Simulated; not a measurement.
Born–Oppenheimer molecular dynamics of AlClFH₃ (6 atoms, charge 0, multiplicity 1). It starts at the highest image of a converged band, a first-order saddle point between two minima.

These are results of RKS PBE0-D4/6-31G* in the program, not measurements.

```json
{
  "ensemble": "NVE (velocity Verlet)",
  "time step": "0.5 fs",
  "steps asked": "200",
  "starting velocities drawn for": "300 K",
  "seed": "7852"
}
```

First frame:

```xyz
6
Properties=species:S:1:pos:R:3
Al -0.656 -0.091 -0.152
Cl 1.438 1.033 -0.519
H -0.925 -1.034 -1.390
H -1.644 0.936 0.532
H 1.318 -0.013 0.504
F 0.469 -0.831 1.025
```

Problem. What does the run give?

Solution. All steps were run.

```
steps done                                               : 200
time covered                                             : 100 fs
mean temperature over the second half                    : 273 K
spread of the potential energy over the second half      : 5.4 meV per atom
mean potential energy of the second half above the start : 2.3 meV per atom
```

The conserved energy stayed within 0.017 meV per atom of its start (net change 0.0018 meV per atom), so the integration is sound. A run of 0.1 ps of so small a system gives no equilibrium averages. The orbitals stay closed-shell, which can raise the energy where a bond breaks towards radicals; this wasn't checked here.

Problem. What happens to the structure?

Solution. The step under study would form Al1–F6, Cl2–H5 and break Al1–Cl2, H5–F6. These pairs go: Al1–F6 1.79 → 1.65 Å, Cl2–H5 1.47 → 1.29 Å, Al1–Cl2 2.40 → 3.05 Å, H5–F6 1.29 → 3.27 Å. In the last frame they stand as after the step (other bonds may differ from the relaxed reactants and products). It ends as AlFH2 + ClH. Pairs count as bonded within 1.25 times the sum of covalent radii (0.12 Å more for H–H). The details hang on the random start.

Problem. How do temperature and energy run in time?

Solution. 
| time (fs) | T (K) | potential energy less start (eV) | conserved less start (meV/atom) |
| --- | --- | --- | --- |
| 0.0 | 300 | 0.000 | 0.00 |
| 3.0 | 271 | 0.015 | 0.00 |
| 6.0 | 203 | 0.050 | 0.01 |
| 9.0 | 140 | 0.083 | 0.01 |
| 12.0 | 107 | 0.100 | 0.01 |
| 15.0 | 111 | 0.098 | 0.02 |
| 18.0 | 169 | 0.068 | 0.01 |
| 21.0 | 234 | 0.034 | 0.01 |
| 24.0 | 296 | 0.002 | 0.00 |
| 27.0 | 328 | -0.015 | 0.00 |
| 30.0 | 333 | -0.017 | 0.00 |
| 33.0 | 319 | -0.010 | 0.01 |
| 36.0 | 317 | -0.009 | 0.01 |
| 39.0 | 324 | -0.012 | 0.01 |
| 42.0 | 358 | -0.030 | 0.01 |
| 45.0 | 393 | -0.048 | 0.01 |
| 48.0 | 419 | -0.062 | 0.00 |
| 51.0 | 413 | -0.058 | 0.01 |
| 54.0 | 386 | -0.045 | 0.00 |
| 57.0 | 335 | -0.018 | 0.01 |
| 60.0 | 298 | 0.001 | 0.01 |
| 63.0 | 262 | 0.020 | 0.02 |
| 66.0 | 259 | 0.021 | 0.01 |
| 69.0 | 270 | 0.016 | 0.01 |
| 72.0 | 293 | 0.004 | 0.00 |
| 75.0 | 302 | -0.001 | 0.01 |
| 78.0 | 309 | -0.005 | 0.00 |
| 81.0 | 285 | 0.008 | 0.01 |
| 84.0 | 252 | 0.025 | 0.01 |
| 87.0 | 216 | 0.044 | 0.01 |
| 90.0 | 191 | 0.056 | 0.01 |
| 93.0 | 186 | 0.059 | 0.01 |
| 96.0 | 191 | 0.056 | 0.01 |
| 99.0 | 206 | 0.049 | 0.00 |

The run took 7 min on 1 thread of Intel(R) Xeon(R) Platinum 8259CL CPU @ 2.50GHz (Skylake/Cascade Lake) (shared host), peak memory 0.18 GiB.
